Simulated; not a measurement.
Reaction (substitution at a C–C bond): `C=C=C(C)N` + H–F → `C=C=C(N)F` + CH₄

Gas-phase electronic energies from the program, PBE0-D4/def2-TZVP geometries. CBS: MP2 limit from def2 TZ/QZ plus the TZ coupled-cluster correction, frozen cores. This one scheme is used for every species. Functionals use def2-TZVPP. B3LYP here is the variant with VWN-RPA as its local correlation; programs differ in this. HSE06 is defined as in plane-wave codes. Each species was taken in one conformer, which may not be the lowest.

```tsv
level	ΔE (kJ/mol)	difference from CCSD(T)/CBS
LDA (SPW92)	32.2	-18.8
PBE-D4	32.1	-18.9
revPBE-D4	37.2	-13.8
BLYP-D4	27.8	-23.2
r2SCAN-D4	29.1	-21.9
B97M-V	25.3	-25.7
PBE0-D4	38.6	-12.4
r2SCANh-D4	32.1	-18.9
r2SCAN0-D4	36.2	-14.8
HSE06-D4	38.4	-12.6
BHLYP-D4	35.7	-15.3
CAM-B3LYP-D4	30.5	-20.5
ωB97X-V	33.2	-17.8
ωB97M-V	35.2	-15.8
B2PLYP	35.2	-15.8
PBE-QIDH	45.6	-5.4
PBE	27.5	-23.5
revPBE	25.2	-25.8
r2SCAN	27.8	-23.2
B3LYP	25.0	-26.0
r2SCANh	30.7	-20.3
r2SCAN0	34.7	-16.3
HSE06	34.7	-16.3
BHLYP	30.4	-20.6
CAM-B3LYP	26.4	-24.6
LC-ωPBE	34.3	-16.7
RPA@PBE/def2-TZVPP	40.3	-10.7
HF/def2-SVP	19.7	-31.3
MP2/def2-SVP	38.6	-12.4
CCSD/def2-SVP	30.6	-20.4
HF/def2-TZVPP	29.5	-21.5
MP2/def2-TZVPP	55.6	4.6
SCS-MP2/def2-TZVPP	47.7	-3.3
CCSD/def2-TZVPP	44.3	-6.7
CCSD(T)/def2-TZVPP	45.0	-6.0
HF/def2-QZVPP	30.3	-20.7
MP2/def2-QZVPP	59.4	8.4
SCS-MP2/def2-QZVPP	51.5	0.5
HF/CBS(def2)	30.4	-20.6
CCSD/CBS(def2)	50.4	-0.6
CCSD(T)/CBS	51.0	0
```

Q: What do rigid-rotor, harmonic-oscillator terms from PBE0-D4/def2-TZVP frequencies (298.15 K, 1 bar) make of the CCSD(T)/CBS value? (Estimate.)

A: Computed: ΔZPE = -1.1 kJ/mol, ΔH = +49.4 kJ/mol, ΔS = 2 J/(mol·K), ΔG = +48.8 kJ/mol.

Largest T1 diagnostic among the species: 0.012.

Leaving LDA and LC-ωPBE aside and taking each functional with its dispersion term where it has one, the values spread over 20.3 kJ/mol, from B97M-V to PBE-QIDH. LDA lies +4.6 kJ/mol from PBE without D4. From BLYP to BHLYP (50 % exact exchange), in def2-TZVPP and without D4, ΔE moves by +12.1 kJ/mol.

CCSD(T)/CBS has its own doubt, a few kJ/mol and more with outer-core shells, so smaller differences from it don't rank the levels.

Wall-clock times of runs on species here (2 to 12 atoms): BLYP-D4/def2-TZVPP single point (4 runs), 0.15 to 2.3 s each; CAM-B3LYP-D4/def2-TZVPP single point (4 runs), 0.2 to 3.7 s each; PBE0-D4/def2-TZVPP single point (4 runs), 0.15 to 4.5 s each; LC-wPBE/def2-TZVPP single point (2 runs), 1.6 to 3 s each; wB97M-V/def2-TZVPP single point (4 runs), 0.55 to 13 s each; PBE0-D4/def2-TZVP vibrational analysis (4 runs), 1.2 s to 2.5 min each. They ran on 2 to 4 threads of Arm Neoverse V1 or Intel Xeon Platinum 8581C (where recorded). Some hosts were shared with other jobs. The program was a development build.
